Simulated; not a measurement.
The same path of H2S + H4OSi (9 atoms, charge 0, multiplicity 1) was run 3 times with different band settings. Lost on the way: Si1–H2, S7–H9. Made: Si1–S7, H2–H9.

These are results of an electronic-structure code, RKS PBE-D4/def2-SVP, not measurements.

Relaxed end points:

```xyz
9
Properties=species:S:1:pos:R:3
Si -0.197 -0.264 -0.192
H -0.575 -0.441 1.255
O 1.483 -0.164 -0.410
H 1.972 -0.989 -0.241
H -0.763 1.007 -0.736
H -0.742 -1.444 -0.958
S 1.601 2.488 1.643
H 1.928 1.487 0.767
H 1.585 1.617 2.688
```

```xyz
9
Properties=species:S:1:pos:R:3
Si 0.571 0.189 -0.484
H -0.934 0.800 3.386
O 1.394 -0.293 -1.865
H 2.249 -0.734 -1.717
H -0.656 0.873 -0.990
H 0.255 -0.980 0.410
S 1.616 1.654 0.728
H 2.245 0.722 1.497
H -0.447 1.066 2.850
```

Common settings: spring 5.0 eV/Å²; start path through a guess of the saddle point; force threshold 0.03 eV/Å; iteration limit 60; end points relaxed.

| run | movable images | climbing image | optimiser |
| --- | --- | --- | --- |
| 1 | 5 | yes | quadratic models (default) |
| 2 | 5 | from the first iteration | lbfgs |
| 3 | 4 | no | quadratic models (default) |

Task: What does each run give, and how far can it be trusted?

Result: Run 1: converged after 19 iterations, highest image 1.615 eV above the first end. Neighbouring images differ by up to 1.4 eV, so the band resolves the path poorly. A vibrational analysis at the climbing image gives one clearly imaginary mode, 999i cm⁻¹: a first-order saddle point.
Run 2: not converged after 60 iterations, highest image 1.617 eV above the first end. The band didn't meet its force threshold, so its energies are provisional: the largest band force was still 0.05 eV/Å, and over the last iterations the top stayed at 1.62 eV.
Run 3: converged after 16 iterations, highest image 0.732 eV above the first end. No image climbed, so the highest image needn't sit at the top of the path. A band with more images between the same ends climbed to 1.62 eV, so this one has probably stepped over the top.
The orbitals stay closed-shell, which can raise the energy where a bond breaks towards radicals; this wasn't checked here.

Time and hardware: 6 timed runs behind this (1 unconverged or failed) lasted 32 s to 8.6 min of wall time each (median 96 s), on one thread of Arm Neoverse V2. For example: PBE-D4/def2-SVP relaxation (2 runs, 9 atoms), 32 to 67 s each; PBE-D4/def2-SVP vibrational analysis, 63 s; PBE-D4/def2-SVP path search (2 runs, 9 atoms), 2.1 to 3 min each. Launch command: `dft run input.yaml --threads 1 --pin off --max-ram 2048MiB --backend cpu --events-out ev --progress --plain --runs-dir out`. This isn't a like-for-like benchmark. The hosts were shared with other jobs. The program was a development build.
